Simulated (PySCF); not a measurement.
## What binds to formaldehyde, and how strongly

Gas-phase complexes of formaldehyde, each in one structure from a short search with a few starts, optimised by PBE0-D3(BJ)/def2-SVPD or PBE0-D3(BJ)/def2-TZVPD; other ways of binding may lie lower. Energies in kcal/mol, wB97M-D3(BJ)/def2-TZVPD, counterpoise-corrected (PySCF): interaction is complex less parts frozen as they stand in it, binding adds what it costs to deform them. Contacts are written partner···formaldehyde; electrostatic, Pauli and orbital are terms of the uncorrected same energy, whose rest is dispersion or correlation.

3 other partners are left out, for which the search missed the form known or expected to bind best.

Frequency runs check only 2 of the 6 structures; an imaginary mode is left, so that the point isn't a minimum, in the complex with GaCl (150i cm⁻¹). 1 further partner within 0.25 kcal/mol of a listed one is not ranked.

**Question.** Order these partners of formaldehyde by binding energy, strongest first: BeF2, phosphine, GaCl, PH2F, MgCl2, methanol.

**Answer.** MgCl2 (-21.9), BeF2 (-19.2), methanol (-5.2), GaCl (-4.6), PH2F (-2.8), phosphine (-1.4).
```json
{"partner": "MgCl2", "contact": "Mg···O", "distance (Å)": "2.08", "binding": "-21.9", "interaction": "-26.5", "electrostatic": "-37.2", "Pauli": "29.0", "orbital": "-16.8"}
{"partner": "BeF2", "contact": "Be···O", "distance (Å)": "1.73", "binding": "-19.2", "interaction": "-28.8", "electrostatic": "-42.6", "Pauli": "41.8", "orbital": "-27.5"}
{"partner": "methanol", "contact": "H···O", "distance (Å)": "1.94", "binding": "-5.2", "interaction": "-5.3", "electrostatic": "-8.9", "Pauli": "8.0", "orbital": "-3.4"}
{"partner": "GaCl", "contact": "Ga···O", "distance (Å)": "2.60", "binding": "-4.6", "interaction": "-5.4", "electrostatic": "-15.2", "Pauli": "19.4", "orbital": "-8.0"}
{"partner": "PH2F", "contact": "P···O", "distance (Å)": "3.14", "binding": "-2.8", "interaction": "-2.8", "electrostatic": "-3.8", "Pauli": "3.2", "orbital": "-1.1"}
{"partner": "phosphine", "contact": "P···C", "distance (Å)": "3.71", "binding": "-1.4", "interaction": "-1.4", "electrostatic": "-1.6", "Pauli": "1.3", "orbital": "-0.5"}
```

Cost: 9 timed runs behind this (inputs of 6 to 10 atoms) took 14 s to 4.1 min of wall time each (median 37 s), on one thread of various AMD EPYC, Arm Neoverse and Intel Xeon processors. The hosts were shared, so the times are rough.
